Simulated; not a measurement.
## How far each method lies from full CI for HNB, quartet

Geometry: a PBE0/def2-TZVP stationary point for this spin, not checked as a minimum. The doublet lies 3.7 eV lower here.

```xyz
3

B     0.0000    0.0798    0.8638
N     0.0000   -0.1176   -0.5879
H     0.0000    0.7790   -1.0947
```

Basis 6-31G. Correlated methods freeze the noble-gas cores, which leaves 9 electrons in 18 orbitals. R marks a restricted (for open shells ROHF) determinant, U an unrestricted one. Active spaces: valence = (9e, 9o) chosen from the atoms' valence shells.

Full CI is exact within this basis and frozen core; it isn't the basis-set limit. The frozen core follows each run's orbitals, which can shift R against U totals by a few meV.

For open shells CISD and CISDTQ are restricted-active-space CI with the open shells as a complete middle space.

```
UHF ⟨S²⟩                          : 3.754
T1 diagnostic (RCCSD)             : 0.0240
largest doubles amplitude (RCCSD) : 0.049
T1 diagnostic (UCCSD)             : 0.0221
```

```tsv
level	E − E(RHF) (eV)
RMP2	-2.8003
UMP2	-2.8047
RCCSD	-3.2882
UCCSD	-3.2891
RCCSD(T)	-3.3572
UCCSD(T)	-3.3577
```

Question: Estimate how far full CI in 6-31G lies from RCCSD(T). The table doesn't fix it; the size of (T) and the diagnostics are the guide.

Answer: Full CI in 6-31G lies 2.3 kJ/mol below RCCSD(T), which is 35 % of the (T) step (-6.7 kJ/mol). The diagnostics give no warning, yet the rest is a sizeable part of (T).

The other levels:

```csv
level,E − E(full CI) (kJ/mol),share of correlation (%),wall time
CISD,20.0,93.86,0.45 s
BCCD(T),2.5,99.22,0.75 s
RCCSDT,0.7,99.79,–
UCCSDT,0.7,99.80,–
CISDTQ,0.5,99.85,11 s
RCCSDT(Q),0.0,99.99,2.1 s
UCCSDT(Q),-0.1,100.02,2 s
RCCSDTQ,0.0,100.00,22 s
UCCSDTQ,0.0,100.01,23 s
CASSCF (valence space),141.4,56.65,–
NEVPT2 (valence space),33.4,89.77,1.3 s
NEVPT4(SD) (valence space),5.4,98.36,2.3 s
MRCISD (valence space),5.3,98.38,–
MRCISD+Q (valence space),1.9,99.40,2.4 s
```

The correlation energy at full CI, counted from RHF, is -3.381 eV. That run took 71 s on 1 thread of Intel Xeon 6975P-C, shared host over 7,588,672 determinants.

Run but not shown, since their state or frozen core can't be matched to the reference's or they repeat it: UHF.

Times hold each run's SCF and search for its determinant on a shared host, so for small cases they say little of a method's own cost; they ran on 1 thread of Intel Xeon 6975P-C.

The full-CI state has the irrep A'' of Cs, in the program's axes.

Natural occupations of full CI about the gap: 1.980 1.963 1.955 0.996 0.994 0.991 0.030 0.029 0.025 0.014; effectively unpaired electrons, Σ n²(2−n)², 3.02.
